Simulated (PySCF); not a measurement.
Match the calculated data to a structure.

All candidates are C4H11N.

- Dipole: 0.96 D [PBE0/pcSseg-1]
- NMR, other nuclei: isotropic shieldings of nuclei other than C and H, by class: 217 (1 N) ppm [GIAO PBE0/pcSseg-1]
- 13C NMR: chemical shifts (computed TMS as zero) by class: 60.5 (1 C), 40.4 (1 C), 28.8 (1 C), 14.2 (1 C) ppm [GIAO PBE0/pcSseg-1]
- Rotational structure: rotational constants A, B, C: 18.752, 2.066, 1.960 GHz [GFN2-xTB]
- 1H NMR: chemical shifts (computed TMS as zero) by class: 2.63 (3 H), 2.47 (2 H), 1.50 (2 H), 1.03 (3 H), -0.34 (1 H) ppm [GIAO PBE0/pcSseg-1]

The electronic properties come from PySCF, for the isolated species, density fitting. Levels stand in brackets. Geometry: GFN2-xTB, one conformer, isolated molecule. NMR classes are plain means over equivalent atoms (diastereotopic ones count apart unless rotation or inversion swaps them), as if these changed places fast.

Question: Which candidate is it?
A. `CCCNC`
B. `CC(C)(C)N`
C. `CNC(C)C`
D. `CCNCC`

Answer: A. It is `CCCNC`. Numbering: `[CH3:1][CH2:2][CH2:3][NH:4][CH3:5]`. Its formula, C4H11N, gives 0 degrees of unsaturation, so no ring and no π bond. 4 carbons fall into 4 classes; from least to most shielded: sp3 carbon bound to nitrogen [C3] (60.5 ppm), N-methyl carbon [C5] (40.4 ppm), chain CH2 carbon [C2] (28.8 ppm), methyl carbon [C1] (14.2 ppm). Hydrogen classes from least to most shielded: 3 H on an N-methyl carbon, C5 (2.63 ppm), 2 H on an sp3 carbon bound to nitrogen, C3 (2.47 ppm), 2 H on a chain CH2 carbon, C2 (1.50 ppm), 3 H on a methyl carbon, C1 (1.03 ppm), 1 H on a secondary amine nitrogen, N4 (-0.34 ppm). The other shieldings belong to: 217 ppm, secondary amine nitrogen [N4]. By its constants the optimised geometry is an asymmetric top.

The others, at the same levels:
- `CC(C)(C)N` fails: it has 2 carbon classes against 4; its computed 13C shifts are 49.0 (1 C), 34.4 (3 C) ppm, 1H shifts are 1.14 (9 H), 0.62 (2 H) ppm and rotational constant A is 4.633 GHz (against 18.752 GHz).
- `CCNCC` fails: it has 2 carbon classes against 4; its computed 13C shifts are 50.1 (2 C), 18.3 (2 C) ppm, 1H shifts are 2.77 (4 H), 1.21 (6 H), -0.53 (1 H) ppm and rotational constant A is 17.641 GHz (against 18.752 GHz).
- `CNC(C)C` fails: it has 3 carbon classes against 4; its computed 13C shifts are 55.1 (1 C), 37.8 (1 C), 25.0 (2 C) ppm, 1H shifts are 2.60 (3 H), 2.59 (1 H), 1.05 (6 H), 0.20 (1 H) ppm and rotational constant A is 7.581 GHz (against 18.752 GHz).

Each candidate is one conformer, not necessarily the lowest. Dipoles, sizes and rotational constants follow the conformer. The torsions of the flexible species, by atom-mapped SMILES:
- `[CH3:1][CH2:2][CH2:3][NH:4][CH3:5]`: C1–C2–C3–N4 174°, C2–C3–N4–C5 178°
- `[CH3:1][C:2]([CH3:3])([CH3:4])[NH2:5]`: H–N5–C2–C1 -59°, H–N5–C2–C1 60°
- `[CH3:1][CH2:2][NH:3][CH2:4][CH3:5]`: C1–C2–N3–C4 178°, C2–N3–C4–C5 -178°
- `[CH3:1][NH:2][CH:3]([CH3:4])[CH3:5]`: C1–N2–C3–C4 -74°

Run times: 6 timed runs behind this (inputs of 16 atoms) needed 9 to 26 s of wall time each (median 13 s), on one thread (processor not recorded).
